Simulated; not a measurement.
Reactions of `OC=C(F)Cl`.

Gas-phase electronic energies from the program, PBE0-D4/def2-TZVP geometries. CCSD(T)/CBS is the MP2 limit (def2-TZVPP, def2-QZVPP) plus CCSD(T) − MP2 in def2-TZVPP, frozen cores. This one scheme is used for every species, atoms too. Double bonds are as drawn, so ΔE can hold a change between cis and trans. DFT in def2-TZVPP. B3LYP here is the variant with VWN-RPA as its local correlation; programs differ in this. No spin–orbit coupling; open shells (•) take unrestricted orbitals. Spin–orbit coupling would lower the free atoms: a little for C, Cl, F, O. Each species was taken in one conformer, which may not be the lowest.

| reaction | B3LYP-D4 (kcal/mol) | CCSD(T)/def2-SVP (kcal/mol) | PBE0-D4 (kcal/mol) |
| --- | --- | --- | --- |
| `O/C=C(/F)Cl` + H–F → `F/C=C(\F)Cl` + H₂O | 6.0 | 7.1 | 6.9 |
| `O/C=C(/F)Cl` → `F[C@H]1O[C@@H]1Cl` | 7.8 | 4.4 | 4.5 |
| `O/C=C(/F)Cl` → 2 C• + Cl• + F• + 2 H• + O• | 647.8 | 610.7 | 658.4 |
| `O/C=C(/F)Cl` + H₂O → `O/C=C(\O)F` + HCl | -2.5 | -8.0 | -2.5 |
| `O/C=C(/F)Cl` + H₂ → `C=C(F)Cl` + H₂O | -22.1 | -20.5 | -22.1 |
| `O/C=C(/F)Cl` + H₂ → `O/C=C\Cl` + H–F | -26.8 | -25.6 | -27.7 |
| `O/C=C(/F)Cl` + NH₃ → `N/C(Cl)=C\O` + H–F | -10.5 | -12.7 | -11.8 |
| `O/C=C(/F)Cl` + NH₃ → `N/C(F)=C\O` + HCl | -7.4 | -12.7 | -7.5 |

Q: Give the CCSD(T)/CBS values in the same order. (An estimate is asked.)

A: Computed: 6.8, 6.2, 649.5, -1.3, -24.8, -30.6, -12.9, -7.1 kcal/mol.

Largest T1 diagnostic: 0.012, for `O/C=C(/F)Cl`.

Wall-clock times of runs on species here (2 to 9 atoms): CCSD(T)/def2-QZVPP single point (5 runs), 0.15 to 10 s each; PBE0-D4/def2-TZVPP single point (13 runs), 0.05 to 4.3 s each; PBE0-D4/def2-TZVP relaxation (13 runs), 0.15 to 40 s each; PBE0-D4/def2-TZVP vibrational analysis (13 runs), 0.15 s to 3.1 min each. They ran on 2 threads of various AMD EPYC, Arm Neoverse and Intel Xeon processors (where recorded). Some hosts were shared, so the times are rough. The program was a development build.
